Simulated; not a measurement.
Geometry (Å), basis def2-TZVPD:
```xyz
2

F      0.00000     0.00000    -0.09245
H      0.00000     0.00000     0.83208
```

Output of a run of the program:

```
Functional definition: PBE0
integrals: 0.00 GiB planned
248 factors; their error is unknown
mean field: 0.09 GiB planned
mean field evaluation 1: about -2708.7676 eV, gradient 7.9e1 eV
mean field evaluation 2: about -2701.0695 eV, gradient 1.1e2 eV
mean field evaluation 4: about -2730.1040 eV, gradient 5.6e-1 eV
mean field evaluation 8: about -2730.1076 eV, gradient 3.9e-2 eV
mean field evaluation 16: about -2730.1076 eV, gradient 2.2e-5 eV
integrals: 0.04 GiB planned
a density is far from that of the atoms, so the factors are made again for it
355 factors; integrals over basis functions are off by at most 1.6e-3 eV
mean field: 0.10 GiB planned
mean field -2730.10759498 eV, -100.3296035821 hartree, gradient 2.3e-5 eV, S^2 0.750155; 0 other end points of the search recorded, 0 dependent functions left out
reference -2730.10761760 eV, -100.3296044134 hartree; 6, 5 occupied and 43, 44 virtual orbitals, 355 factors
Total energy: -2730.10761760 eV, -100.3296044134 hartree
```

Write an input that produces this run.

This is not unique; one that fits is 
Input:
```yaml
crystal:
  periodic: [false, false, false]
  atoms:
    - {symbol: F, position_ang: [-0.00000000, -0.00000000, -0.09245367]}
    - {symbol: H, position_ang: [0.00000000, 0.00000000, 0.83208299]}
basis:
  gaussian:
    orbitals: def2-TZVPD
hamiltonian:
  xc: {name: PBE0}
total_charge: -1
magnetization: {spin_polarized: true, initial_magnetization: 1}
```
